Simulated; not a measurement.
# Isomers

Structures of C₃H₃O (charge -1), closed shell, relaxed at PBE0-D4/def2-TZVPD (vibrations not checked; lower isomers may exist, and structures with a doubtful reference or unclear bonds are left out). Computed with an electronic-structure code (basis: def2-TZVPPD); correlated methods freeze the cores. B3LYP uses VWN-RPA correlation.

(1) Rank them by CCSD(T) energy, lowest first, and give each one's height above the lowest. Links in brackets join atoms within 1.22 times the sum of their covalent radii (1.1 for two metals). (Judge from chemistry; the value comes from the calculation.)
A.
C₃H₃O ([CH2][C][CH][O]), total charge -1
```
7
angstrom
C -0.6764 1.0982 -0.0514
C 0.0150 0.0375 -0.4218
C 0.6551 -1.1009 -0.0078
O 0.2640 -2.2950 0.0349
H -0.9926 1.8745 -0.7561
H -1.0024 1.2781 0.9847
H 1.7373 -0.8924 0.2174
```
B.
C₃H₃O ([CH3][C][C][O]), total charge -1
```
7
angstrom
C -0.2501 0.8765 -0.2720
C -0.0333 -0.4145 0.3703
C 0.4176 -1.5599 0.5279
O 0.8144 -2.6955 0.7642
H -0.6875 0.7957 -1.2839
H -0.9374 1.5310 0.2889
H 0.6764 1.4667 -0.3954
```
C.
C₃H₃O ([CH][CH][CH][O]), total charge -1
```
7
angstrom
C -0.8110 1.1329 0.0936
C 0.2695 0.4219 -0.3452
C 0.6464 -0.9347 0.0083
O 0.0942 -1.7272 0.7583
H 0.9860 0.8638 -1.0538
H -1.3690 0.4713 0.7905
H 1.5925 -1.2762 -0.5012
```
D.
C₃H₃O ([O][C]1[CH][CH2]1), total charge -1
```
7
angstrom
O -1.5133 -1.2590 0.7677
C -0.5211 -0.6618 0.3133
C 0.7257 -0.5462 -0.1220
C -0.0629 0.7362 -0.1365
H 1.6995 -0.9546 -0.3564
H 0.1157 1.5243 0.6157
H -0.4436 1.1611 -1.0817
```

(2) Do PBE-D4, r2SCAN-D4, PBE0-D4, B3LYP-D4, wB97M-V, HF, MP2 give the same order? (A judgement: the text doesn't fix the answer.)

T1 diagnostic: at most 0.021.

For scale, one of the runs: CCSD(T)/def2-TZVPPD, 202 basis functions, launched by `dft run in.yaml --threads 2 --pin off --events-out ev --progress --plain --max-ram 4352MiB`. Time: 88 s of wall clock on 2 CPU threads of an Arm Neoverse V1; the host was shared. Peak host memory: 2.6 GiB.

Results:

(1) Computed: B (0.000 eV), A (0.499 eV), D (0.916 eV), C (1.030 eV). Heights count from the lowest.

(2) The calculation gives: Lowest first: HF B < A < C < D. The others agree with CCSD(T).
